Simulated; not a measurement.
Born–Oppenheimer molecular dynamics of C$_{2}$H$_{3}$F$_{2}$ (7 atoms, charge -1, multiplicity 1). It starts from a relaxed structure.

Theory: RKS B3LYP-D4/def2-SVP.

```yaml
ensemble: NVT, Nosé–Hoover chain
time_step: 1 fs
steps_asked: 150
set_temperature: 500 K
thermostat: time constant 100 fs, chain length 3 (defaults)
seed: 80145
```

First frame:

```xyz
7
Properties=species:S:1:pos:R:3
F -0.825 0.731 -1.509
C -0.916 -0.036 -0.265
C 0.442 -0.212 0.239
F 1.122 -1.432 -0.195
H -1.424 0.657 0.450
H 0.421 -0.283 1.347
H 1.181 0.577 -0.068
```

What does the run give?

All steps were run.

```json
{"steps done": "150", "time covered": "150 fs", "mean temperature over the second half": "347 K", "spread of the potential energy over the second half": "12.7 meV per atom", "mean potential energy of the second half above the start": "32.8 meV per atom"}
```

The conserved energy stayed within 0.9 meV per atom of its start (net change 0.39 meV per atom), so the integration is sound. The mean temperature of the second half is 31 % below the set value. A run of 0.15 ps of so small a system gives no equilibrium averages. Limits of this set-up: an anion without diffuse functions, the dipole of an ion depends on the origin.

What happens to the structure?

The same pairs are bonded in the first frame and the last. Pairs count as bonded within 1.25 times the sum of covalent radii (0.12 Å more for H–H). This is one draw of velocities; another would differ in detail.

How do temperature and energy run in time?


| time (fs) | T (K) | potential energy less start (eV) | conserved less start (meV/atom) |
| --- | --- | --- | --- |
| 0.0 | 500 | 0.000 | 0.00 |
| 12.0 | 184 | 0.207 | 0.36 |
| 24.0 | 290 | 0.144 | 0.53 |
| 36.0 | 257 | 0.171 | 0.56 |
| 48.0 | 206 | 0.212 | 0.42 |
| 60.0 | 214 | 0.215 | 0.28 |
| 72.0 | 365 | 0.136 | 0.20 |
| 84.0 | 463 | 0.090 | 0.28 |
| 96.0 | 170 | 0.307 | 0.65 |
| 108.0 | 545 | 0.091 | 0.59 |
| 120.0 | 231 | 0.320 | 0.80 |
| 132.0 | 313 | 0.300 | 0.70 |
| 144.0 | 352 | 0.292 | 0.65 |

Run time: 2.9 min on 1 thread of Intel(R) Xeon(R) 6975P-C (Granite Rapids), with other jobs on the host, peak memory 0.14 GiB.
